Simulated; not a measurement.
A nudged elastic band was laid between two geometries of CH6AlF (9 atoms, charge 0, multiplicity 1).

All numbers below come from RKS B3LYP-D4/def2-SVP.

```json
{
 "movable images": "7",
 "climbing image": "yes",
 "spring": "5.0 eV/Å²",
 "optimiser": "quadratic models (default)",
 "start path": "through a guess of the saddle point",
 "force threshold": "0.05 eV/Å",
 "iteration limit": "60",
 "end points": "relaxed"
}
```

Initial state:

```xyz
9
Properties=species:S:1:pos:R:3
Al -0.013 -0.046 0.235
C 0.007 0.173 2.210
H -0.943 -0.099 2.705
H 0.826 -0.370 2.720
H 0.172 1.238 2.458
H 1.378 -0.036 -0.536
H -1.359 0.281 -0.545
F -0.253 -2.125 0.516
H -0.246 -2.174 1.453
```

Final state:

```xyz
9
Properties=species:S:1:pos:R:3
Al -0.056 -0.468 -0.309
C -0.036 -0.202 2.522
H -0.951 -0.023 3.102
H 0.833 -0.290 3.186
H 0.129 0.664 1.860
H 1.413 0.073 -0.484
H -1.381 0.370 -0.470
F -0.233 -2.132 -0.164
H -0.148 -1.152 1.972
```

(1) What changes between the two ends?

(2) What energy profile does the band end with?

(3) What is the geometry of the highest image?

(4) What are the harmonic wavenumbers there?

The band took 22 iterations and about 5 core-minutes.

Answers

(1) Bonds broken: Al1–C2, F8–H9. Bonds formed: C2–H9. CH6AlF becomes AlFH2 + CH4.

(2) The forces met the threshold. The highest image is number 3 of 0 to 8, 6.8 kJ/mol above the first end and 173.6 kJ/mol above the last; the last end lies 166.8 kJ/mol below the first. A vibrational analysis at the climbing image gives one clearly imaginary mode, 551i cm⁻¹: a first-order saddle point. The orbitals stay closed-shell, which can raise the energy where a bond breaks towards radicals; this wasn't checked here.

| image | path coordinate (Å) | energy (kJ/mol) | Al1–C2 (Å) | F8–H9 (Å) | C2–H9 (Å) |
| --- | --- | --- | --- | --- | --- |
| 0 | 0.00 | 0.0 | 1.99 | 0.94 | 2.48 |
| 1 | 0.57 | 0.4 | 1.99 | 0.94 | 2.35 |
| 2 | 1.15 | 1.2 | 2.01 | 0.95 | 2.11 |
| 3 | 1.72 | 6.8 | 2.08 | 1.05 | 1.62 |
| 4 | 2.25 | -79.6 | 2.28 | 1.52 | 1.19 |
| 5 | 2.78 | -154.4 | 2.63 | 1.96 | 1.10 |
| 6 | 3.32 | -166.1 | 2.83 | 2.32 | 1.10 |
| 7 | 3.85 | -167.0 | 2.83 | 2.37 | 1.10 |
| 8 | 4.38 | -166.8 | 2.84 | 2.35 | 1.10 |

(3) 
```xyz
9
Properties=species:S:1:pos:R:3
Al -0.123 -0.174 0.131
C -0.040 -0.041 2.205
H -1.020 0.342 2.532
H 0.243 -0.798 2.968
H 0.718 0.750 2.341
H 1.204 0.273 -0.603
H -1.569 0.040 -0.469
F 0.078 -2.063 0.614
H 0.079 -1.488 1.496
```

(4) 551i, 78, 374, 399, 449, 463, 556, 601, 734, 779, 983, 1054, 1255, 1414, 1432, 1947, 1952, 2193, 2990, 3062, 3121 cm⁻¹.

Run time: 5.3 min on 1 thread of Arm Neoverse V1, on a shared host, peak memory 0.14 GiB.
